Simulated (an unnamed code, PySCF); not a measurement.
System: CH2N, charge 0, multiplicity 2. It need not be the lowest isomer of its formula. 
Geometry from a B3LYP-D3(BJ)/def2-TZVP (unnamed code) optimisation:
SMILES: C=[N]
```xyz
4

N      0.6782     0.2132     0.1933
C     -0.4611    -0.1449    -0.1314
H     -0.6437    -1.1146    -0.6137
H     -1.3376     0.4917     0.0492
```
Charge 0, spin multiplicity 2.

Total electronic energies in hartree. Valence correlation only, unless marked. Open shells are spin-unrestricted. No spin-orbit coupling. Non-relativistic. CBS(X,Y): correlation extrapolated as X^-3; Hartree-Fock from the larger set.

The UHF reference is spin-contaminated (<S^2> 0.18 over the pure value in the largest basis). 

```tsv
level	program	energy (Eh)
HF/6-31G	unnamed code	-93.39034
HF/cc-pVTZ	unnamed code	-93.46588
HF/def2-QZVPP	unnamed code	-93.47356
HF-D4/def2-TZVPD	PySCF + dftd4	-93.47358
RI-HF/cc-pVTZ	unnamed code	-93.46585
BLYP-D3(BJ)/def2-TZVPD	unnamed code + dftd3	-93.99610
BLYP-D4/def2-TZVPD	unnamed code + dftd4	-93.99576
BP86-D3(BJ)/def2-TZVPD	PySCF + dftd3	[?]
M06-L-D4/def2-TZVPD	PySCF + dftd4	[?]
B3LYP/def2-TZVPD	PySCF	-94.02305
BHLYP-D3(BJ)/def2-TZVPD	unnamed code + dftd3	-93.96651
MN15-D3(BJ)/def2-TZVPD	PySCF + dftd3	-93.89799
HSE06/def2-TZVPD	unnamed code	-93.89873
CAM-B3LYP/def2-TZVPD	unnamed code	-93.97222
LC-wPBE-D3(BJ)/def2-TZVPD	unnamed code + dftd3	[?]
wB97M-V/def2-TZVPD	unnamed code	-93.97799
MP2/6-31G	unnamed code	-93.54477
RI-MP2/aug-cc-pVQZ	unnamed code	-93.80662
SCS-MP2/STO-3G	unnamed code	-92.32477
SCS-MP2/def2-SVPD	unnamed code	-93.61844
CCSD(T)/6-31G	unnamed code	-93.58398
CCSD(T)/6-31G*	unnamed code	-93.71470
CCSD(T)/CBS(def2-TZVPPD,def2-QZVPPD)	unnamed code	-93.8637
```

Task: Fill in the missing entries.

Result: 
- BP86-D3(BJ)/def2-TZVPD, energy (Eh): -94.02000
- M06-L-D4/def2-TZVPD, energy (Eh): -94.00480
- LC-wPBE-D3(BJ)/def2-TZVPD, energy (Eh): -93.95144
